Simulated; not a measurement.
The input, for the program:

```yaml
crystal:
  periodic: [false, false, false]
  atoms:
    - {symbol: Si, position_ang: [0.000000, 0.000000, 0.000000]}
    - {symbol: As, position_ang: [0.000000, 0.000000, 2.097000]}
basis:
  gaussian: {orbitals: aug-cc-pVTZ}
magnetization: {spin_polarized: false, initial_magnetization: 1}
correlation: {method: ccsd_t, electrons: outside_noble_gas}
output: {forces: true}
```

```sh
$ dft run in.yaml --threads 2 --pin off --events-out ev --progress --plain --max-ram 15360MiB --backend cuda --devices 0, --max-vram 18GiB
```

**Question.** Roughly how long does this take on 2 threads of AMD EPYC 7R13 with a shared H100 80 GB, shared host, and how much host memory?

**Answer.** 9 s wall and 0.97 GiB.

```
667 factors; integrals over basis functions are off by at most 1.1e-3 eV
mean field evaluation 1: about -68656.3812 eV, gradient 1.1e1 eV
mean field evaluation 2: about -68656.4538 eV, gradient 1.1e1 eV
mean field evaluation 4: about -68657.1297 eV, gradient 1.3e0 eV
mean field evaluation 8: about -68657.1428 eV, gradient 1.2e-1 eV
mean field evaluation 16: about -68657.1431 eV, gradient 1.9e-3 eV
mean field evaluation 32: about -68657.8511 eV, gradient 2.0e-6 eV
mean field evaluation 64: about -68657.1431 eV, gradient 1.1e-5 eV
mean field evaluation 96: about -68657.1431 eV, gradient 2.1e-2 eV
mean field evaluation 128: about -68657.8511 eV, gradient 2.2e-6 eV
mean field evaluation 160: about -68657.2688 eV, gradient 1.5e0 eV
mean field evaluation 192: about -68657.1251 eV, gradient 1.8e0 eV
mean field evaluation 224: about -68657.8505 eV, gradient 1.2e-1 eV
mean field evaluation 256: about -68654.1668 eV, gradient 5.0e-1 eV
mean field evaluation 288: about -68654.1631 eV, gradient 2.2e-2 eV
mean field evaluation 320: about -68653.6538 eV, gradient 5.1e-4 eV
mean field evaluation 352: about -68657.8466 eV, gradient 1.1e0 eV
mean field evaluation 384: about -68654.1934 eV, gradient 1.1e0 eV
mean field evaluation 416: about -68654.1632 eV, gradient 4.5e-2 eV
mean field -68657.85108109 eV, -2523.1294892671 hartree, gradient 2.8e-6 eV, S^2 0.750000; 11 other end points of the search recorded, 0 dependent functions left out
mean field evaluation 448: about -68657.9521 eV, gradient 5.9e-1 eV
mean field evaluation 480: about -68657.5713 eV, gradient 3.9e0 eV
mean field evaluation 512: about -68657.9232 eV, gradient 1.2e0 eV
mean field evaluation 544: about -68657.9707 eV, gradient 1.1e-1 eV
determinant -68657.85108109 eV, -2523.1294892671 hartree, with singles and doubles -68664.06049404 eV, -2523.3576809842 hartree
determinant -68657.14308524 eV, -2523.1034708997 hartree, with singles and doubles -68663.91822016 eV, -2523.3524525156 hartree
determinant -68657.85108109 eV, -2523.1294892671 hartree, with singles and doubles -68663.98228250 eV, -2523.3548067632 hartree
determinant -68657.14308524 eV, -2523.1034708997 hartree, with singles and doubles -68663.83862312 eV, -2523.3495273783 hartree
19 core orbitals not correlated: weight in the atoms' cores, before any rotation towards them, 1.000 or more for the frozen orbitals, at most 0.000 for the correlated occupied ones
reference -68657.14308524 eV, -2523.1034708996 hartree; 5, 4 occupied and 85, 86 virtual orbitals, 667 factors
second order -6.27634064 eV of doubles, -0.11350028 eV of singles
cycle   1  -6.69553743 eV  change    4.5e-7 eV  update   4.4e-6
cycle   2  -6.69553845 eV  change   -1.0e-6 eV  update   2.8e-6
cycle   3  -6.69553923 eV  change   -7.9e-7 eV  update   2.2e-6
cycle   4  -6.69553920 eV  change    2.8e-8 eV  update   7.8e-7
perturbative correction -0.53937461 eV, -0.0198216513 hartree
the calculation of the forces begins
Total energy: -68664.37799906 eV, -2523.3693490783 hartree
Atom 0 at     0.000000     0.000000     0.000000 Å, force     0.000000    -0.000000    -0.328896 eV/Å
Atom 1 at     0.000000     0.000000     2.097000 Å, force    -0.000000     0.000000     0.328896 eV/Å
Dipole moment:    -0.000001     0.000000    -0.195418 e Å
```

Forces (eV/Å):
```
Si   0.000  0.000 -0.329
As   0.000  0.000  0.329
```

The determinant lies 0.71 eV above the lowest one of its kind in the log.
